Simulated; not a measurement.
Compare A (`C#CC(C)F`) with its isomer B (`C=C1CC1F`).

Calculated with an electronic-structure code (gas phase, PBE0-D4/def2-TZVP geometries, no zero-point term in ΔE). CCSD(T)/CBS is the MP2 limit (def2-TZVPP, def2-QZVPP) plus CCSD(T) − MP2 in def2-TZVPP, frozen cores. DFT in def2-TZVPP. B3LYP here is the variant with VWN-RPA as its local correlation; programs differ in this.

Q: Which is lower in electronic energy at CCSD(T)/CBS, and by how much? (Estimate.)

A: the program gave: A, by 35.8 kJ/mol.

Q: Give E(B) − E(A) in kJ/mol with B2PLYP, B3LYP, PBE-D4, BLYP-D4, MP2/def2-TZVPP, B3LYP-D4, CCSD(T)/def2-TZVPP. (Best estimate.)

A: the program gave: B2PLYP 35.0, B3LYP 25.7, PBE-D4 4.3, BLYP-D4 27.6, MP2/def2-TZVPP 40.3, B3LYP-D4 24.9, CCSD(T)/def2-TZVPP 35.3. None reverses the order clearly.

Q: Does the order hold for the free energy at 298.15 K (harmonic terms from PBE0-D4)? (Best estimate.)

A: the program gave: Yes: G(B) − G(A) = +39.0 kJ/mol.

Largest T1 diagnostic: 0.011.

In def2-TZVPP, CCSD(T) changes the Hartree–Fock value by −8.5 kJ/mol (the triples alone add −0.3 kJ/mol) and MP2 changes it by −3.5 kJ/mol. At CCSD(T), def2-SVP lies −9.5 kJ/mol from the extrapolated value and def2-TZVPP −0.5 kJ/mol.

Wall-clock times of runs on species here (10 atoms): BLYP-D4/def2-TZVPP single point (2 runs), 3.1 to 3.5 s each; PBE0-D4/def2-TZVP vibrational analysis (2 runs), 3.2 to 4.7 min each. They ran on 2 threads of Arm Neoverse V1 or Intel Xeon Platinum 8259CL. The hosts were shared, so the times are rough. The program was a development build.
